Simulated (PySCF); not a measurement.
ammonia (H₃N), SMILES N. Heavy atoms are numbered as in [NH3:1]. Hydrogens are named by the atom that carries them.

Geometry optimised at PBE-D3(BJ)/def2-TZVPD.

Computed with B3LYP/def2-TZVPD run with PySCF.

Mulliken values depend strongly on the basis, most of all with diffuse functions as here. ESP charges are fitted to the potential on shells at 1.4 to 2.0 van der Waals radii. Atomic charges (e), one atom of each kind:

```
atom        IAO  ESP fit  meta-Löwdin  Mulliken
--------  -----  -------  -----------  --------
N1 (NH3)  -0.76    -0.85   (withheld)     -0.62
H on N1    0.25     0.28   (withheld)      0.21
```

Task: Complete the blanks. (The exact figures need the calculation; the answer reports its results.)

Result: 
- N1 (NH3), meta-Löwdin: -0.64
- H on N1, meta-Löwdin: 0.21
